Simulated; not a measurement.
**One arrangement of a pair**

The pair of N2 (SMILES N#N, atoms 1–2) and OCS (SMILES O=C=S, atoms 3–5), both closed shells, in one local arrangement (a lower one may exist), relaxed at PBE0-D4/def2-TZVP:

N1  (-0.532, -0.131, -2.094)
N2  (0.525, 0.090, -2.234)
O3  (1.103, 0.633, 1.193)
C4  (0.118, 0.079, 1.419)
S5  (-1.214, -0.671, 1.716)
(Å)

Program: an electronic-structure code. Basis: def2-TZVPPD, with def2-QZVPPD for the basis limit. Cores are frozen in the correlated methods. B3LYP uses VWN-RPA correlation. Extrapolation: Hartree–Fock as exp(−7.88 √X), correlation as X^−2.97. Interaction energies count from these two fragments, frozen as in the pair, with the counterpoise correction; negative means bound.

Task: What is the interaction energy by CCSD(T) at an estimated basis limit (MP2 extrapolated from triple and quadruple zeta, plus CCSD(T) − MP2 in triple zeta)? (Judge from chemistry; the value comes from the calculation.)

Result: Computed: -2.2 kJ/mol. Hartree–Fock alone gives 2.3 kJ/mol at the basis limit, so without correlation the pair would not bind at this distance. It counts from the two fragments frozen as in the pair.

The same quantity by other methods in triple zeta, and each one's difference from that estimate:
| method | E_int (kJ/mol) | difference |
| --- | --- | --- |
| PBE-D4 | -3.2 | -1.0 |
| revPBE-D4 | -2.8 | -0.6 |
| BLYP-D4 | -2.1 | 0.1 |
| r2SCAN-D4 | -2.2 | -0.1 |
| B97M-V | -2.0 | 0.2 |
| PBE0-D4 | -2.7 | -0.5 |
| B3LYP-D4 | -2.4 | -0.2 |
| HSE06-D4 | -2.7 | -0.5 |
| wB97X-V | -2.3 | -0.2 |
| wB97M-V | -2.1 | 0.1 |
| B2PLYP | 0.2 | 2.3 |
| HF | 2.3 | 4.5 |
| MP2 | -2.5 | -0.3 |
| CCSD | -1.0 | 1.2 |
| CCSD(T) | -1.7 | 0.5 |
Differences are method less estimate.

Task: Which atoms make the shortest contact between the fragments?

Result: N2 and O3, 3.52 Å apart.

Basis-set superposition shift (counterpoise-corrected less uncorrected): CCSD(T) 1.1; MP2 1.1; HF 0.1; PBE0-D4 0.1; wB97M-V 0.2 kJ/mol.

T1 diagnostic: at most 0.021.

For scale, one of the runs: CCSD(T)/def2-TZVPPD, 202 basis functions, launched by `dft run in.yaml --threads 4 --pin off --events-out ev --progress --plain --max-ram 9574MiB`. The run took 53 s on 4 CPU threads of an Arm Neoverse V1 (shared host), with 2.6 GiB of host memory at its peak.
